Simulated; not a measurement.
One start relaxed at several levels (unnamed code in def2-TZVP; correlated levels with the program's default frozen cores; PBE unrestricted, r2SCAN unrestricted, B3LYP (VWN5) unrestricted, PBE0 unrestricted, CCSD(T) unrestricted): silicon monoxide, multiplicity 1.

```xyz
2

Si     0.7594     0.0147    -0.0043
O     -0.7594    -0.0147     0.0043
```
Charge 0, spin multiplicity 1.

CCSD(T) started from a stationary point reached with PBE0/def2-TZVP. Bonds are judged by distance (1.2 times the sum of covalent radii, 1.32 for bridging hydrogen, 1.5 where pieces are held stiffly; atoms across a flat four-ring of two O, N, S or halogen bridges, and doubly bridged s-block atoms, are not joined).

```csv
level,first stationary point,lowering from it (kcal/mol),final structure,point group,O–Si bonds (Å),lowest mode (cm⁻¹),"rough cost (core-s, shared machine)"
PBE,minimum,0.0,same bonds,C∞v,1.530,1197,9
r2SCAN,minimum,0.0,same bonds,C∞v,1.515,1250,10
B3LYP (VWN5),minimum,0.0,same bonds,C∞v,1.513,1255,8
PBE0,minimum,0.0,same bonds,C∞v,1.509,1275,10
CCSD(T),minimum,0.0,same bonds,C∞v,(withheld),(withheld),100 (from a pre-relaxed start)
```

Q: Estimate the withheld CCSD(T) entries.

A: 
- CCSD(T), O–Si bonds (Å): 1.522
- CCSD(T), lowest mode (cm⁻¹): 1228

No other multiplicity that converged ends lower.
PBE, r2SCAN, B3LYP (VWN5), PBE0: At the end point <S²> = 0.00.
CCSD(T): At the end point <S²> of the reference = 0.00.
CCSD(T): The T1 diagnostic is 0.027, a warning sign for a single-reference method.
